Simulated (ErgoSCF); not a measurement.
# One shape, several levels: SiHCl2 (SMILES Cl[SiH]Cl)

Aim: a comparison of 3 runs (UHF/STO-3G, UHF/def2-SVP, UPBE0/def2-SVP) of SiHCl2. 

Program for the calculation: ErgoSCF 3.8.

## Step 1: The structure to begin with

The species is SiHCl2 (4 atoms), meant as a doublet with charge 0. SMILES: `Cl[SiH]Cl`. Geometry: relaxed at PBE0-D4/def2-TZVP.

Bond lengths: Cl1–Si2 2.047 Å, Si2–Cl3 2.047 Å, Si2–H4 1.488 Å. Angles: Cl1–Si2–Cl3 110.2°, Cl1–Si2–H4 108.0°, Cl3–Si2–H4 108.0°.

## Step 2: The energy at UHF/STO-3G (run 1)

Contents of geom.xyz:

```xyz
4

Cl    -1.646600     0.177800     0.889400
Si     0.187600    -0.414200     0.200000
Cl     0.250900    -0.281300    -1.841700
H      1.208200     0.517700     0.752400
```

Contents of input.ego:

```
set_nthreads(1)
molecule "geom.xyz"
scf.output_mulliken_pop = 1
scf.max_number_of_iterations = 120
tmpdir = "."
scf.use_diagonalization = 1
charge = 0
basis = "STO-3G"
spin_polarization = 1
run "HF"
```

The basis set STO-3G is read from a file made from the Basis Set Exchange's data (not shown).

Run with:

```console
ergo input.ego
```

Log:

```text
[...]
INSC SCF_general constructor, number of basis functions: 28
[...]
INSC Energy   1 =      -1167.60557206509
[...]
INDE E_LUMO =          0.12645793176
[...]
INSC Energy  13 =      -1195.40515168108  ( diff     -0.000000000028194 )
[...]
RESC CONVERGED after  13 iterations.
RESC FINAL ENERGY:      -1195.40515168108
RESC FINAL <S2> =          0.75186898925
[...]
INSC SCF: dipole_moment_x [atomic units] =       0.91296382
INSC SCF: dipole_moment_y [atomic units] =      -0.49801507
INSC SCF: dipole_moment_z [atomic units] =       0.71812598
[...]
```

It took 2.2 s on 1 thread of Arm Neoverse V2, shared host; peak memory 0.26 GiB.

## Step 3: A single-point energy at UHF/def2-SVP (run 2)

geom.xyz, as its differences from that of step 2:

```diff
@@ -1,3 +1,3 @@
 4
-
+Cl2HSi
 Cl    -1.646600     0.177800     0.889400
```

Contents of input.ego:

```
# Cl2HSi
set_nthreads("env")
scf.use_diagonalization = 1
spin_polarization = 1
scf.max_number_of_iterations = 120
scf.output_mulliken_pop = 1
tmpdir = "."
basis = "def2-SVP"
molecule "geom.xyz"
run "HF"
```

The basis set def2-SVP is read from a file made from the Basis Set Exchange's data (not shown).

Run with:

```console
ergo input.ego
```

Log:

```text
[...]
INSC SCF_general constructor, number of basis functions: 59
[...]
INSC Energy   1 =       -724.18862708015
[...]
INDE E_LUMO =          0.02735632847
[...]
INSC Energy  20 =      -1208.19034510775  ( diff     -0.000000000010459 )
[...]
RESC CONVERGED after  20 iterations.
RESC FINAL ENERGY:      -1208.19034510775
RESC FINAL <S2> =          0.75380041679
[...]
INSC SCF: dipole_moment_x [atomic units] =       0.44678769
INSC SCF: dipole_moment_y [atomic units] =      -0.22285574
INSC SCF: dipole_moment_z [atomic units] =       0.34801314
[...]
```

Run time: 17 s. Hardware: 1 thread of Arm Neoverse V2, shared host; peak memory 0.26 GiB.

## Step 4: The energy at UPBE0/def2-SVP (run 3)

Contents of run.inp:

```
set_nthreads(1)
scf.use_diagonalization = 1
spin_polarization = 1
charge = 0
XC.angint = 41
XC.radint = 1e-11
basis = "def2-SVP"
XC.sparse_mode = 0
tmpdir = "."
scf.output_mulliken_pop = 1
scf.max_number_of_iterations = 120
molecule_inline
Cl -3.11162304 0.33599330 1.68072242
Si 0.35451262 -0.78272456 0.37794522
Cl 0.47413228 -0.53157996 -3.48030860
H  2.28316710 0.97831121 1.42182994
EOF
run "PBE0"
```

The basis set def2-SVP is read from a file made from the Basis Set Exchange's data (not shown).

Run with:

```console
ergo run.inp
```

Log:

```text
[...]
INDF Weighted mixed functional:
[...]
INSC Energy   1 =       -735.29328421041
[...]
INDE E_LUMO =         -0.11132737073
[...]
INSC Energy  18 =      -1209.73317054197  ( diff     -0.000000000003638 )
[...]
RESC CONVERGED after  18 iterations.
RESC FINAL ENERGY:      -1209.73317054197
RESC FINAL <S2> =          0.75176773436
[...]
INSC SCF: dipole_moment_x [atomic units] =       0.35054916
INSC SCF: dipole_moment_y [atomic units] =      -0.10152270
INSC SCF: dipole_moment_z [atomic units] =       0.26073846
[...]
```

Run time: 21 s. Hardware: 1 thread of Arm Neoverse V2, shared host; peak memory 0.26 GiB.

## Step 5: Overview of the runs

```
run           level  integration grid  radint  angular grid order   energy (Eh)  dipole moment (D)   ⟨S²⟩  wall time
  1      UHF/STO-3G                 –       –                   –  -1195.405152               3.21  0.752      2.2 s
  2    UHF/def2-SVP                 –       –                   –  -1208.190345               1.55  0.754       17 s
  3  UPBE0/def2-SVP             Turbo   1e-11                  41  -1209.733171               1.14  0.752       21 s
```

## Step 6: What came out

```
            quantity           value
 run 3: total energy  -1209.73317 Eh
run 3: dipole moment          1.14 D
         run 3: ⟨S²⟩           0.752
```

In words: The dipole moment runs from 1.14 D (UPBE0/def2-SVP) to 3.21 D (UHF/STO-3G). The two ends differ in method and basis. In run 1 the basis is minimal, so dipoles, gaps and forces are rough. All runs together took 40 s, the longest 21 s.
